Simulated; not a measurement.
SiO, closed-shell singlet (the spin of the measured ground state), most abundant isotopes (15.9949 and 27.9769 u). Constants from fifth-degree fits in 1/R to seven points on the lowest solution found; no spin–orbit coupling, no relativity up to Kr; ω_e x_e and α_e move by some per cent with the fit.

Frozen-core correlation. CBS(a, b) extrapolates the correlation energy as X⁻³ and adds the Hartree–Fock energy of set b.

Codes used: unnamed code (Gaussian orbitals).

At CCSD(T)/CBS(aug-cc-pV(Q+d)Z, aug-cc-pV(5+d)Z): B₀ = 0.71981 cm⁻¹, fundamental 1230 cm⁻¹.

### Question
Taking the state as ¹Σ, work out the ideal-gas entropy and heat capacity at 298.15 K and 1 bar (rigid rotor, harmonic oscillator at the fundamental, no nuclear spin).

### Answer

Translation: S = R(1.5 ln M + 2.5 ln T − 1.1517) with M = 43.972 u gives 156.04 J/(mol K). Rotation: q = kT/(σhcB₀) = 287.9 with σ = 1 and hc/k = 1.43878 cm K, S = R(ln q + 1) = 55.40. Vibration: u = hcν/kT = 5.936, S = R(u/(eᵘ − 1) − ln(1 − e⁻ᵘ)) = 0.15. Sum S° = 211.6 J/(mol K). C_p = 7R/2 + R u² eᵘ/(eᵘ − 1)² = 29.88 J/(mol K).

The program is an electronic-structure code.
